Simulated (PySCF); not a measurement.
Isomers of C5H8.

All values: CAM-B3LYP/def2-SVPD (PySCF) at PBE0-D3(BJ)/def2-SVP geometries, gas phase, one conformer each. Core orbitals are frozen in the response; Δα² is half the sum of the squared differences of the principal polarisabilities.

Problem. Rank by mean static polarisability, highest first.
A. `[CH2:1]=[CH:2]/[CH:3]=[CH:4]/[CH3:5]` with C1–C2–C3–C4 180°
B. `[CH:1]#[C:2][CH2:3][CH2:4][CH3:5]` with C2–C3–C4–C5 180° (1-pentyne)
C. `C1C[C@H]2C[C@@H]12`
D. `[CH2:1]=[CH:2][C:3](=[CH2:4])[CH3:5]` with C1–C2–C3–C4 180°

Solution. A (10.35 Å³), D (9.81 Å³), B (8.96 Å³), C (8.09 Å³).

Problem. Rank by HOMO–LUMO gap, highest first.
A. `[CH2:1]=[CH:2][C:3](=[CH2:4])[CH3:5]` with C1–C2–C3–C4 180°
B. `[CH2:1]=[C:2]1[CH2:3][CH2:4][CH2:5]1` with C1–C2–C3–C4 -162°, C2–C3–C4–C5 -12°, C3–C4–C5–C2 12°, C1–C2–C5–C4 162°
C. 1,2-dimethyl cyclopropene (`C1(CC=1C)C`)
D. `[CH:1]#[C:2][CH2:3][CH2:4][CH3:5]` with C2–C3–C4–C5 180°
E. `[CH2:1]=[CH:2]/[CH:3]=[CH:4]\[CH3:5]` with C1–C2–C3–C4 180°

Solution. D (10.35 eV), B (9.62 eV), C (9.05 eV), A (8.21 eV), E (8.07 eV).

Problem. Rank by vertical ionisation energy (ΔSCF), lowest first.
A. `[CH2:1]=[C:2]1[CH2:3][CH2:4][CH2:5]1` with C1–C2–C3–C4 -162°, C2–C3–C4–C5 -12°, C3–C4–C5–C2 12°, C1–C2–C5–C4 162°
B. `[CH2:1]=[CH:2][C:3](=[CH2:4])[CH3:5]` with C1–C2–C3–C4 180°
C. `[CH2:1]=[CH:2]/[CH:3]=[CH:4]\[CH3:5]` with C1–C2–C3–C4 180°
D. `C(C(C)C)#C`
E. `[C@@H]12C[C@H]2CC1`

Solution. C (8.51 eV), B (8.76 eV), A (9.22 eV), E (9.60 eV), D (10.05 eV).

All values together:

| SMILES | μ (D) | HOMO (eV) | LUMO (eV) | α (Å³) | Δα (Å³) | ΔSCF removal energy (eV) |
| --- | --- | --- | --- | --- | --- | --- |
| C=C1CCC1 | 0.58 | -8.35 | 1.28 | 8.85 | 3.56 | 9.22 |
| C#CCCC | 0.85 | -9.02 | 1.33 | 8.96 | 4.61 | – |
| C=CC(=C)C | 0.27 | -7.96 | 0.26 | 9.81 | 6.54 | 8.76 |
| CC1=C(C)C1 | 0.91 | -7.75 | 1.29 | 9.02 | 3.43 | – |
| C=C/C=C/C | 0.66 | -7.69 | 0.43 | 10.35 | 8.84 | 8.48 |
| C=C/C=C\C | 0.58 | -7.71 | 0.36 | 10.20 | 8.32 | 8.51 |
| C#CC(C)C | 0.74 | -9.03 | 1.29 | 8.91 | 3.50 | 10.05 |
| C1C[C@H]2C[C@@H]12 | 0.27 | -8.75 | 1.61 | 8.09 | 0.97 | 9.60 |

Conformers: `[CH2:1]=[C:2]1[CH2:3][CH2:4][CH2:5]1` with C1–C2–C3–C4 -162°, C2–C3–C4–C5 -12°, C3–C4–C5–C2 12°, C1–C2–C5–C4 162°; `[CH:1]#[C:2][CH2:3][CH2:4][CH3:5]` with C2–C3–C4–C5 180°; `[CH2:1]=[CH:2][C:3](=[CH2:4])[CH3:5]` with C1–C2–C3–C4 180°; `[CH2:1]=[CH:2]/[CH:3]=[CH:4]/[CH3:5]` with C1–C2–C3–C4 180°; `[CH2:1]=[CH:2]/[CH:3]=[CH:4]\[CH3:5]` with C1–C2–C3–C4 180°.

A dash marks a removal energy that wasn't run or isn't settled.

Problem. By how much does the ΔSCF value exceed −ε(HOMO) over the species that have both?

Solution. By 0.79 to 1.02 eV, 0.86 eV on average, over 6 species.

Run times: 8 timed runs behind this (TDDFT CAM-B3LYP/def2-SVPD; inputs of 13 atoms) took 27 to 68 s of wall time each (median 40 s), on one thread of Arm Neoverse V1 or Intel Xeon Platinum 8488C (where recorded). Some hosts were shared, so the times are rough.
